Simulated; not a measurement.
Turn this script for the program through its Python package into the input file that the command-line program reads.

Script `c3h7fn2.py`:
```python
"""Single point of C3H7FN2."""

import sys

import dft as az
from ase import Atoms

config = {
    "basis_set": "def2-SVP",
    "xc": "r2scan",
}

atoms = Atoms(["C", "C", "N", "C", "N", "F", "H", "H", "H", "H", "H", "H", "H"], positions=[
    (-0.1381, -1.5054, 1.1673),
    (0.419, -0.3972, 0.2898),
    (1.6649, -0.143, 0.3561),
    (-0.4218, 0.3517, -0.6883),
    (0.1871, 1.526, -1.2006),
    (-1.6292, 0.7923, -0.0825),
    (-0.9401, -1.0158, 1.7842),
    (0.6101, -1.8991, 1.7914),
    (-0.6253, -2.2146, 0.5618),
    (1.9054, 0.6014, -0.2969),
    (-0.7768, -0.3322, -1.4814),
    (-0.4548, 2.0104, -1.7863),
    (0.2199, 2.191, -0.3998),
])
molecule = az.Crystal.molecule_from_ase(atoms)

job = (
    molecule.calculation()
    .basis(gaussian=config["basis_set"])
    .functional(config["xc"])
)
try:
    summary = job.run().report
except az.DftError as error:
    sys.exit(f"{type(error).__name__}: {error}")

for key in ("converged", "free_energy_ev", "reference_energy_ev", "n_frozen", "n_occupied", "n_virtual"):
    print(f"{key:22s} {summary[key]}")
```

`python c3h7fn2.py` gives:
```text
converged              True
free_energy_ev         -8909.81588033323
reference_energy_ev    -8909.81588033323
n_frozen               0
n_occupied             [24, 24]
n_virtual              [95, 95]
```

`input.yaml`:
```yaml
crystal:
  periodic: [false, false, false]
  atoms:
    - { symbol: C, position_ang: [-0.1381, -1.5054, 1.1673] }
    - { symbol: C, position_ang: [0.419, -0.3972, 0.2898] }
    - { symbol: "N", position_ang: [1.6649, -0.143, 0.3561] }
    - { symbol: C, position_ang: [-0.4218, 0.3517, -0.6883] }
    - { symbol: "N", position_ang: [0.1871, 1.526, -1.2006] }
    - { symbol: F, position_ang: [-1.6292, 0.7923, -0.0825] }
    - { symbol: H, position_ang: [-0.9401, -1.0158, 1.7842] }
    - { symbol: H, position_ang: [0.6101, -1.8991, 1.7914] }
    - { symbol: H, position_ang: [-0.6253, -2.2146, 0.5618] }
    - { symbol: H, position_ang: [1.9054, 0.6014, -0.2969] }
    - { symbol: H, position_ang: [-0.7768, -0.3322, -1.4814] }
    - { symbol: H, position_ang: [-0.4548, 2.0104, -1.7863] }
    - { symbol: H, position_ang: [0.2199, 2.191, -0.3998] }
basis:
  gaussian: { orbitals: def2-SVP }
hamiltonian:
  xc: r2scan
```

Launched from the shell:
```console
$ dft run input.yaml --threads 1 --pin off --max-ram 4096MiB --backend cpu --events-out ev --progress --plain --runs-dir out
Engine: dft, aarch64-unknown-linux-gnu
Functional definition: r2SCAN
  parameter k0 = 0.174
  parameter k1 = 0.065
  parameter a1 = 4.9479
  exchange = r2scan_x(k0 = k0, k1 = k1, a1 = a1)
  correlation = r2scan_c
1372 factors; their error is unknown
mean field evaluation 1: about -8899.7611 eV, gradient 6.9e1 eV
mean field evaluation 2: about -8889.4985 eV, gradient 9.4e1 eV
mean field evaluation 4: about -8909.8386 eV, gradient 5.1e0 eV
mean field evaluation 8: about -8909.9015 eV, gradient 2.4e-1 eV
mean field evaluation 16: about -8909.8159 eV, gradient 2.4e-4 eV
mean field -8909.81587116 eV, -327.4296939750 hartree, gradient 2.5e-5 eV, S^2 0.000000; 0 other end points of the search recorded, 0 dependent functions left out
reference -8909.81588033 eV, -327.4296943121 hartree; 24, 24 occupied and 95, 95 virtual orbitals, 1372 factors
Total energy: -8909.81588033 eV, -327.4296943121 hartree
```

Reading the output:
- Total energies depend on the basis set; only differences at equal settings carry meaning.
- The geometry is a force-field or estimated start, not a minimum of this method, and the basis set is short of its limit.
- Hardware and time: 5.9 s on 1 thread of Arm Neoverse V2 (shared host), peak memory 0.24 GiB.

(A comment or docstring line of the script was reworded after the run, the code is as it ran; lines on the test bed's own set-up are left out of the output.)
